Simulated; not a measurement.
System: rock-salt ScN. Method: Hartree–Fock (plane waves, PAW).

Numerical settings: plane-wave cutoff 460 eV, 10×10×10 k mesh, Fermi–Dirac smearing 0.01 eV, scalar-relativistic PAW data made under PBE.

Pressure at four volumes; x = ln(V/11.869 Å³). One pressure is withheld.

```json
[
 {"V (Å³/atom)": "11.188", "x": "-0.0591", "P (GPa)": "14.44"},
 {"V (Å³/atom)": "11.869", "x": "0.0000", "P (GPa)": "-0.04"},
 {"V (Å³/atom)": "12.163", "x": "0.0245", "P (GPa)": "-5.14"},
 {"V (Å³/atom)": "12.460", "x": "0.0486", "P (GPa)": "?"}
]
```

Q: Pass a parabola P(x) through the three rows shown, estimate the bulk modulus and its pressure derivative near zero pressure, and predict the withheld pressure.

A: Slopes between the rows: (-0.04 − (14.44))/(0.0000 − (-0.0591)) = -245.01 and (-5.14 − (-0.04))/(0.0245 − (0.0000)) = -208.16 GPa. Their difference over the span 0.0836 is c = 36.85/0.0836 = 440.8 GPa, so P(x) = 14.44 + (-245.01)(x − (-0.0591)) + 440.8 (x − (-0.0591))(x − (0.0000)). At the middle row B = −dP/dx = −[-245.01 + 440.8 × 0.0591] = 219.0 GPa, and B′ = dB/dP = 2c/B = 4.0. At x = 0.0486 the parabola gives -9.64 GPa; the run gives -9.68 GPa. The Birch–Murnaghan fit to the energies at all volumes has B0 = 218 GPa and B′ = 3.9.
